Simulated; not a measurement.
Molecule: CHO, charge 0, multiplicity 2. It need not be the lowest isomer of its formula. SMILES: [CH][O]
Structure (B3LYP-D3(BJ)/def2-TZVP minimum search):
```xyz
3

C     -0.0532    -0.0464    -0.5816
O     -0.0624     0.0024     0.5892
H      0.8184     0.2590    -1.2239
```
Charge 0, spin multiplicity 2.

Atomisation energy built up term by term with the program (kcal/mol; UHF references for open shells; valence terms freeze the core; atomic spin-orbit terms are left out). CBS marks a two-point X^-3 extrapolation of the correlation energy; Hartree-Fock from the larger set.

```json
[
 {"term": "Hartree-Fock", "basis": "aug-cc-pVQZ", "kcal/mol": "?"},
 {"term": "CCSD correlation", "basis": "CBS(aug-cc-pVTZ,aug-cc-pVQZ)", "kcal/mol": "87.08"},
 {"term": "(T)", "basis": "CBS(aug-cc-pVTZ,aug-cc-pVQZ)", "kcal/mol": "?"},
 {"term": "CCSDT - CCSD(T)", "basis": "cc-pVDZ", "kcal/mol": "0.16"},
 {"term": "(Q)", "basis": "cc-pVDZ", "kcal/mol": "0.63"},
 {"term": "core correlation", "basis": "cc-pwCVTZ", "kcal/mol": "1.18"},
 {"term": "scalar relativity (X2C)", "basis": "cc-pVTZ-DK against cc-pVTZ", "kcal/mol": "-0.27"},
 {"term": "sum: De", "basis": "", "kcal/mol": "?"}
]
```

Some entries are withheld; supply them.


- Hartree-Fock, kcal/mol: 182.86
- (T), kcal/mol: 8.19
- sum: De, kcal/mol: 279.8
